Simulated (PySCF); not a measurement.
**Multinuclear NMR of benzyl fluoride**

Atom-mapped SMILES (the numbers label the heavy atoms): `[F:1][CH2:2][c:3]1[cH:4][cH:5][cH:6][cH:7][cH:8]1` (H(Xn): hydrogen on atom n).

PySCF calculation with shielding tensors at CAM-B3LYP/pcSseg-1 (GIAO), structure optimised with PBE0-D3(BJ)/def2-SVP and J: B3LYP/pcJ-1 (spin–dipole term only in couplings to heteroatoms); one averaged value for each set of equivalent atoms, one conformer, no relativistic terms, isolated molecule.

Problem. Where does ¹⁹F resonate?

Solution. 
```csv
atoms,environment,σ (ppm),δ (ppm)
F1,fluorine on an sp3 carbon,439.1,-214.5
```

Shieldings were converted by a linear fit to measured shifts: ¹⁹F (scatter 6.5 ppm rms vs CFCl3, solution or neat liquid, with a term for F on sp3 carbon). A few per cent of atoms miss by over 2 rms, more outside the fitted compound classes. Couplings are scaled by factors fitted to measured values: ²J(H,H) × 0.91 (rms 0.6 Hz), ³J(H,H) × 0.91 (rms 0.4 Hz, 0.5 with 2 outliers), ¹J(C,F) × 0.77 (rms 7.3 Hz), ²J(C,F) × 1.09 (rms 1.9 Hz, 5.0 with 1 outliers), ³J(C,F) × 1.48 (rms 1.3 Hz); all others are unscaled and can be 10–30 % off.

Couplings (the largest are listed; each averaged over equivalent pairs): ¹J(F1,C2) = -183.2 Hz, ²J(F1,H(C2)) = 54.3 Hz, ²J(F1,C3) = 18.1 Hz, ³J(F1,C4) = 16.6 Hz.

On a 400 MHz spectrometer ¹⁹F resonates near 376.4 MHz, so 1 ppm is 376.4 Hz.

Wall times with 15 atoms in the input: CAM-B3LYP/pcSseg-1 NMR shielding, 24 s; B3LYP/pcJ-1 indirect spin-spin coupling, 65 s. They ran on one thread (processor not recorded). Each time covers all that its run computed.
